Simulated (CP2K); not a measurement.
# CH3AlS (SMILES [CH2]1[AlH][S]1): PM6

What is the vertical electron affinity of CH3AlS at PM6? 

The results are computed with CP2K 2026.2.

5 further runs of the same task are left out: 1 that didn't finish, 4 set aside as unsound or not needed.

## (1) Starting point

The species is CH3AlS (6 atoms), meant as a singlet with charge 0. SMILES: `[CH2]1[AlH][S]1`. The shape comes from GFN2-xTB, which is rough for such elements, and wasn't checked as a minimum.

Bond lengths: C1–Al2 1.943 Å, Al2–S3 2.142 Å, C1–H4 1.089 Å, C1–H5 1.089 Å, Al2–H6 1.527 Å. Angles: C1–Al2–S3 59.2°, C1–Al2–H6 149.1°, S3–Al2–H6 151.7°, Al2–C1–H4 125.4°, Al2–C1–H5 125.3°, H4–C1–H5 109.1°. A long bond or contact: C1–S3 2.024 Å.

## (2) Energy and forces at PM6

Contents of qs.inp:

```
&FORCE_EVAL
  METHOD Quickstep
  &DFT
    &QS
      METHOD PM6
      EPS_DEFAULT 1.0E-10
      &SE
        &COULOMB
          CUTOFF [angstrom] 50
          RC_RANGE [angstrom] 0
        &END COULOMB
        &EXCHANGE
          CUTOFF [angstrom] 50
          RC_RANGE [angstrom] 0
        &END EXCHANGE
      &END SE
    &END QS
    &POISSON
      PERIODIC NONE
      POISSON_SOLVER ANALYTIC
    &END POISSON
    &SCF
      SCF_GUESS ATOMIC
      EPS_SCF 1.0E-06
      MAX_SCF 80
      ADDED_MOS 8
      &DIAGONALIZATION
        ALGORITHM STANDARD
      &END DIAGONALIZATION
      &MIXING
        METHOD DIRECT_P_MIXING
        ALPHA 0.4
      &END MIXING
    &END SCF
    &PRINT
      &MOMENTS
        PERIODIC F
        REFERENCE COM
        MAX_MOMENT 1
      &END MOMENTS
      &MO ON
        ENERGIES T
        OCCUPATION_NUMBERS T
        NDIGITS 6
        &EACH
          QS_SCF 0
        &END EACH
        ADD_LAST NUMERIC
      &END MO
      &HIRSHFELD OFF
      &END HIRSHFELD
    &END PRINT
  &END DFT
  &SUBSYS
    &CELL
      ABC 9.8 11.2 11.7
      PERIODIC NONE
    &END CELL
    &COORD
      C     -0.257850    -0.089020    -0.766100
      Al     0.252630     0.493530     1.016090
      S      0.516530    -1.543760     0.409730
      H     -1.250020    -0.431350    -1.057810
      H      0.377130    -0.043140    -1.650010
      H      0.361580     1.613740     2.048100
    &END COORD
    &TOPOLOGY
      &CENTER_COORDINATES
      &END CENTER_COORDINATES
    &END TOPOLOGY
  &END SUBSYS
  &PRINT
    &FORCES ON
    &END FORCES
  &END PRINT
&END FORCE_EVAL
&GLOBAL
  PROJECT_NAME qs
  RUN_TYPE ENERGY_FORCE
  PRINT_LEVEL MEDIUM
&END GLOBAL
```

Command:

```console
$ OMP_NUM_THREADS=1 cp2k.psmp -i qs.inp > qs.out 2>&1
```

Log (excerpt; [...] marks lines left out):

```text
CP2K| version string:                                       CP2K version 2026.2
[...]
 GLOBAL| Method name                                                        CP2K
[...]
 GLOBAL| Run type                                                   ENERGY_FORCE
[...]
                             - Atoms:                                          6
[...]
                             - Spherical basis functions:                     25
[...]
 Number of electrons:                                                         16
[...]
     1 P_Mix/Diag. 0.40E+00    0.0     0.74001285       -10.5243894479 -1.05E+01
[...]
    20 DIIS/Diag.  0.28E-06    0.0     0.00000066       -14.2168596377 -4.24E-12
  *** SCF run converged in    20 steps ***
  Core-core repulsion energy [eV]:                            569.55575191812204
  Core Hamiltonian energy [eV]:                              -607.61049776549601
  Two-electron integral energy [eV]:                         -697.61135797948555
  Electronic energy [eV]:                                    -956.41617675523878
  Total energy [eV]:                                         -386.86042483711680
  Atomic reference energy [eV]:                               389.26244749280221
  Heat of formation [kcal/mol]:                                55.39196273343381
[...]
 SE_DIPOLE| Moment [Debye]          0.40631312      -3.14282041      -0.93490931
 SE_DIPOLE| Derivative [a.u.]       0.00000000       0.00000000       0.00000000
 ENERGY| Total FORCE_EVAL ( QS ) energy [hartree]            -14.216859637732821
 FORCES| Atomic forces [hartree/bohr]
 FORCES|   Atom     x               y               z               |f|
 FORCES|      1  7.57963458E-03 -3.19472892E-02 -9.23979592E-05   3.28342609E-02
 FORCES|      2 -2.65260827E-03 -9.49579680E-03 -1.33872079E-02   1.66259984E-02
 FORCES|      3 -4.51305094E-03  1.33246185E-02 -3.74455240E-03   1.45579793E-02
 FORCES|      4 -3.15917322E-06  1.08055939E-02  5.75784607E-03   1.22439234E-02
 FORCES|      5 -7.94762495E-04  1.05711278E-02  6.02404716E-03   1.21930117E-02
 FORCES|      6  3.83946299E-04  6.74174587E-03  5.44226499E-03   8.67276198E-03
 FORCES| Sum     2.63677968E-16  6.93889390E-17 -1.38777878E-16
 FORCES| Total atomic force                                       3.05941490E-16
[...]
```

Wall time 0.26 s (1 thread of Arm Neoverse V1, shared host).

## (3) The doublet anion, same level

Contents of run.inp:

```
&GLOBAL
   PROJECT_NAME run
   RUN_TYPE ENERGY_FORCE
   PRINT_LEVEL MEDIUM
&END GLOBAL
&FORCE_EVAL
   METHOD Quickstep
   &DFT
      CHARGE -1
      MULTIPLICITY 2
      UNRESTRICTED_KOHN_SHAM T
      &QS
         METHOD PM6
         EPS_DEFAULT 1.0E-10
         &SE
            &COULOMB
               CUTOFF [angstrom] 50
               RC_RANGE [angstrom] 0
            &END COULOMB
            &EXCHANGE
               CUTOFF [angstrom] 50
               RC_RANGE [angstrom] 0
            &END EXCHANGE
         &END SE
      &END QS
      &POISSON
         PERIODIC NONE
         POISSON_SOLVER ANALYTIC
      &END POISSON
      &SCF
         SCF_GUESS ATOMIC
         EPS_SCF 1.0E-06
         MAX_SCF 40
         &OT
            MINIMIZER DIIS
            PRECONDITIONER FULL_ALL
         &END OT
         &OUTER_SCF
            EPS_SCF 1.0E-06
            MAX_SCF 8
         &END OUTER_SCF
      &END SCF
      &PRINT
         &MOMENTS
            PERIODIC F
            REFERENCE COM
            MAX_MOMENT 1
         &END MOMENTS
         &MO_CUBES
            NLUMO 3
            NHOMO -1
            WRITE_CUBE F
         &END MO_CUBES
         &HIRSHFELD OFF
         &END HIRSHFELD
      &END PRINT
   &END DFT
   &SUBSYS
      &CELL
         ABC 9.8 11.2 11.7
         PERIODIC NONE
      &END CELL
      &COORD
         C     -0.257850    -0.089020    -0.766100
         Al     0.252630     0.493530     1.016090
         S      0.516530    -1.543760     0.409730
         H     -1.250020    -0.431350    -1.057810
         H      0.377130    -0.043140    -1.650010
         H      0.361580     1.613740     2.048100
      &END COORD
      &TOPOLOGY
         &CENTER_COORDINATES
         &END CENTER_COORDINATES
      &END TOPOLOGY
   &END SUBSYS
   &PRINT
      &FORCES ON
      &END FORCES
   &END PRINT
&END FORCE_EVAL
```

Command:

```console
$ OMP_NUM_THREADS=1 cp2k.psmp -i run.inp -o run.out
```

Log (excerpt; [...] marks lines left out):

```text
CP2K| version string:                                       CP2K version 2026.2
[...]
 GLOBAL| Method name                                                        CP2K
[...]
 GLOBAL| Run type                                                   ENERGY_FORCE
[...]
                             - Atoms:                                          6
[...]
                             - Spherical basis functions:                     25
[...]
 Number of electrons:                                                          9
[...]
     1 OT DIIS     0.15E+00    0.0     0.14451975       -11.3438989376 -1.13E+01
[...]
     9 OT DIIS     0.15E+00    0.0     0.00000090       -14.2238444843 -7.10E-10
  *** SCF run converged in     9 steps ***
  Core-core repulsion energy [eV]:                            569.55575191812204
  Core Hamiltonian energy [eV]:                              -639.44436269267828
  Two-electron integral energy [eV]:                         -634.32376280635253
  Electronic energy [eV]:                                    -956.60624409585455
  Total energy [eV]:                                         -387.05049217773256
  Atomic reference energy [eV]:                               389.26244749280221
  Heat of formation [kcal/mol]:                                51.00890538661284
[...]
 SE_DIPOLE| Moment [Debye]          0.85126477      -4.79104331      -0.79063391
 SE_DIPOLE| Derivative [a.u.]       0.00000000       0.00000000       0.00000000
 *** WARNING in qs_scf_post_se.F:140 :: Printing of MO cube files not ***
 *** implemented for Semi-Empirical method.                           ***
 ENERGY| Total FORCE_EVAL ( QS ) energy [hartree]            -14.223844484790542
 FORCES| Atomic forces [hartree/bohr]
 FORCES|   Atom     x               y               z               |f|
 FORCES|      1 -6.91927866E-04 -1.97074617E-02 -1.48124184E-02   2.46631415E-02
 FORCES|      2  1.29163787E-03 -3.75462021E-02 -2.08886830E-02   4.29851451E-02
 FORCES|      3 -2.34427750E-03  2.35322351E-02  8.88372535E-03   2.52622703E-02
 FORCES|      4  4.59540940E-03  1.14680000E-02  8.79211099E-03   1.51635757E-02
 FORCES|      5 -2.33939483E-03  9.77243634E-03  1.12870792E-02   1.51119634E-02
 FORCES|      6 -5.11447079E-04  1.24809923E-02  6.73818580E-03   1.41929523E-02
 FORCES| Sum     2.28983499E-16  3.12250226E-16 -1.94289029E-16
 FORCES| Total atomic force                                       4.33222660E-16
[...]
```

It took 1.6 s on 1 thread of Arm Neoverse V1, shared host.

## (4) What came out

Level: PM6.

```
                                                 quantity          value
                             singlet CH3AlS: total energy   -14.21686 Eh
                            singlet CH3AlS: dipole moment         3.30 D
                              singlet CH3AlS: HOMO energy       -8.82 eV
                              singlet CH3AlS: LUMO energy        0.61 eV
                            singlet CH3AlS: HOMO–LUMO gap        9.43 eV
singlet CH3AlS: heat of formation at this unrelaxed shape  55.4 kcal/mol
                 singlet CH3AlS: largest force on an atom     1.688 eV/Å
                              doublet anion: total energy   -14.22384 Eh
 doublet anion: heat of formation at this unrelaxed shape  51.0 kcal/mol
                  doublet anion: largest force on an atom     2.210 eV/Å
        vertical electron affinity (to the doublet anion)       0.190 eV
```

**Reading.** At fixed nuclei the extra electron is bound by 0.19 eV (4.4 kcal/mol). The largest force (singlet CH3AlS) is 1.69 eV/Å: the shape isn't a stationary point for this species at this level. A minimal valence basis can't be trusted even for the sign of an electron affinity.
